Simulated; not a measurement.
**CHAl (singlet): from Hartree-Fock to the top rungs at distance Al1–C2 = 2.148 Å, 6-31G**

An exercise on one series of results from a longer session: the logs are not shown, and one member is left open.

Program: an electronic-structure code, Gaussian basis. Level of theory: 6-31G, core rule «outside noble gas», up to 6 orbitals frozen. These are calculated values, not measurements.

The runs, in order: UHF; CCSD(T) on RHF; CCSD(T) on UHF; BCCD(T) on RHF; CISD; CCSDT(Q) on RHF; CCSDT(Q) on UHF; CISDTQ; CCSDTQ on RHF; CCSDTQ on UHF; CASSCF and MRCISD+Q, 2 electrons in 2 orbitals; CASSCF and NEVPT2, 2 electrons in 2 orbitals; CASSCF and MRCISD+Q, 8 electrons in 9 orbitals; CASSCF and NEVPT2, 8 electrons in 9 orbitals; Full CI.

35 further runs of the same task are left out: 7 for a known fault of the program, 22 that didn't finish, 6 set aside as unsound or not needed.

## The geometry

The geometry derives from a PBE0/def2-TZVP stationary point (not a proven minimum). One bond is set to the value named and the two fragments are kept rigid.

3 atoms, charge 0, spin multiplicity 1.

Atoms are counted from 1 here; the program's logs count them from 0.

Bond lengths: Al1–C2 2.148 Å, Al1–H3 1.591 Å. Angles: C2–Al1–H3 180.0°.

Set-up of the first run:

in.yaml reads:

```yaml
crystal:
  periodic: [false, false, false]
  atoms:
    - {symbol: Al, position_ang: [0.000000, 0.000000, 0.185630]}
    - {symbol: C, position_ang: [0.000000, 0.000000, -1.962370]}
    - {symbol: H, position_ang: [0.000000, 0.000000, 1.776741]}
basis:
  gaussian: {orbitals: 6-31G}
magnetization: {spin_polarized: true, initial_magnetization: 0}
hamiltonian: {xc: hf}
output: {orbitals: {seedname: orbitals}}
```

The run is started by

```
dft run in.yaml --threads 1 --pin off --events-out ev --progress --plain --max-ram 2393MiB
```

Steps of the session up to this table: UHF; CCSD(T) on RHF; CCSD(T) on UHF; BCCD(T) on RHF; CISD; CCSDT(Q) on RHF; CCSDT(Q) on UHF; CISDTQ; CCSDTQ on RHF; CCSDTQ on UHF; CASSCF and MRCISD+Q, 2 electrons in 2 orbitals; CASSCF and NEVPT2, 2 electrons in 2 orbitals; CASSCF and MRCISD+Q, 8 electrons in 9 orbitals; CASSCF and NEVPT2, 8 electrons in 9 orbitals; Full CI.

One table of the session follows, with a row left open; its other results are not shown here.

It belongs to the step «Misses and costs». 

| method | from FCI (meV) |
| --- | --- |
| RHF | ? |
| RMP2 | +1218.9 |
| CISD | +711.2 |
| RCCSD | +359.6 |
| RCCSD(T) | +130.4 |
| BCCD(T) | +150.3 |
| RCCSDT | +95.4 |
| CISDTQ | +81.0 |
| RCCSDT(Q) | +36.2 |
| RCCSDTQ | +8.3 |
| CASSCF valence | +925.0 |
| NEVPT2 valence | +262.6 |
| MRCISD valence | +30.4 |
| MRCISD+Q valence | +10.7 |
| FCI | 0 |

Q: Estimate the row for RHF from the others.

**Answer.** from FCI (meV): +4367.9. In the column «from FCI (meV)» it is the highest.

Not comparable, so not listed: CASSCF and MRCISD+Q, 2 electrons in 2 orbitals (they don't share determinant, frozen orbitals or solution with the rows shown, or repeat one).

Limits of these values: The report flags that the cluster equations may have other roots. Left out of the table: CASSCF pair, NEVPT2 pair (the active space lost an orbital or holds another state than full CI finds). Left out of the table: UHF, UMP2, UCCSD, UCCSD(T), UCCSDT, UCCSDT(Q), UCCSDTQ (another determinant or state than the rows shown). The program flags RCCSDT(Q), RCCSDTQ as in doubt, so those rows may rest on another solution; read them beside their warnings. Warnings in the runs' records: large orbital response, passed over end.

Cost: 15 timed runs behind this (inputs of 3 atoms) needed 0.45 to 39 s of wall time each (median 2.3 s), on one thread of Arm Neoverse V2. Of these: BCCD(T)/6-31G, 1.2 s; CCSD(T)/6-31G (2 runs), 1.3 to 4.8 s each; CCSDT(Q)/6-31G (2 runs), 1.7 to 9 s each; CCSDTQ/6-31G (2 runs), 10 to 39 s each. The times give a sense of scale, and aren't a controlled comparison. The hosts were shared, and the program was a development build.
